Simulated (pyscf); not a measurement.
# Addition across a multiple bond or ene-type step: O=Cr(=O)=O (SMILES [O]=[Cr](=[O])=[O]) + CH₄ (SMILES C) → H₃C–Cr(=O)(=O)–OH (SMILES [CH3][Cr](=[O])(=[O])[OH])

Gas phase, singlet surface, charge 0. Bonds broken: C5–H6. Bonds formed: Cr2–C5, O4–H6. Optimised with ωB97X-D3(BJ)/def2-SVP in PySCF.

Transition state (Å):

```xyz
9

O      0.5567     2.5727    -0.6039
Cr     0.5313     1.1772     0.0498
O      1.4964     1.0407     1.2435
O      0.3888    -0.1036    -0.9403
C     -1.4484     0.7694     0.7230
H     -0.7087     0.0522    -0.2522
H     -2.1358    -0.0314     0.3959
H     -1.2610     0.6343     1.7950
H     -1.9239     1.7314     0.4969
```

One imaginary mode, 1469i cm⁻¹; descent along it reached the two sides named, in the forms told below.

```
bond    change  reactant side (Å)  saddle  product side
------  ------  -----------------  ------  ------------
C5–H6   breaks              1.116   1.419           3.5
Cr2–C5   forms              2.386   2.130         1.975
O4–H6    forms              2.354   1.305         0.968
```

Electronic energies relative to the separated reactants (kcal/mol):

| level | barrier | reaction energy | reverse barrier |
|---|---|---|---|
| ωB97X-D3(BJ)/def2-TZVP | 1.0 | -44.3 | 45.3 |
| PBE/def2-TZVP | 0.3 | -36.9 | 37.2 |
| r²SCAN/def2-TZVP | -1.0 | -41.4 | 40.4 |
| B3LYP-D3(BJ)/def2-TZVP | 2.2 | -41.9 | 44.0 |
| PBE0-D3(BJ)/def2-TZVP | -1.6 | -44.1 | 42.5 |
| M06-2X/def2-TZVP | -1.1 | -49.1 | 48.0 |
| ωB97M-D3(BJ)/def2-TZVP | 2.2 | -43.3 | 45.5 |

With ωB97M-D3(BJ)/def2-TZVP energies and thermal terms (ideal gas, 1 atm, RRHO with modes under 100 cm⁻¹ raised to 100, one conformer, R ln 2 for chiral ones without a mode under 150 cm⁻¹), in kcal/mol:

```csv
T (K),ΔH‡,ΔG‡,ΔH,ΔG
298,0.5,10.0,-42.2,-33.3
600,1.1,19.5,-41.0,-24.6
900,1.9,28.6,-39.5,-16.8
1200,2.8,37.3,-38.2,-9.4
```

On the reactant side the descent ends in an adduct with a C–Cr contact, 19.4 kcal/mol under the separated species and 20.4 kcal/mol under the saddle at ωB97X-D3(BJ)/def2-TZVP. At r²SCAN, PBE0-D3(BJ), M06-2X the saddle lies under the separated reactants, which points to a path from their complex (located at ωB97X-D3(BJ) alone). What is counted as formed (C–Cr) is already present as a longer contact in the reactant adduct; forming that adduct is a step of its own. At the saddle there is also a short Cr–H contact that neither side keeps. One saddle was located; it need not be the lowest between these sides.
